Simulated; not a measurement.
# Band gap of rock-salt YN at several levels of theory

No measured gap is used here.

```
level (code)                value (eV)  cell (Å³/atom)
---------------------  ---------------  --------------
LDA+SOC                     ?           14.50
PBE+SOC       0.16 (indirect)           14.50
PBE-D3(BJ)               0.17           14.43
r²SCAN-D4                0.57           14.56
PBE0                        ?           14.50
r²SCAN0                  2.02           14.50
Hartree–Fock             7.73           14.50
```

Fill in the missing entries.


- LDA+SOC, value (eV): 0.07 (indirect)
- PBE0, value (eV): 1.72

Computed values are for a static lattice. Spin–orbit coupling is included only where a level's name says +SOC; with heavier elements it mostly lowers gaps and can invert bands.  PBE-D3(BJ), r²SCAN-D4: the gap is read on the k mesh or supercell of the run alone and can be too large. Values are at one fixed cell, taken from a published first-principles study; PBE-D3(BJ) at the level's own relaxed cell; r²SCAN-D4 at the level's own equilibrium cell. Cutoffs and k meshes differ between the levels. The program's density-functional and Hartree–Fock values are scalar-relativistic unless marked +SOC, with PAW data made under PBE.
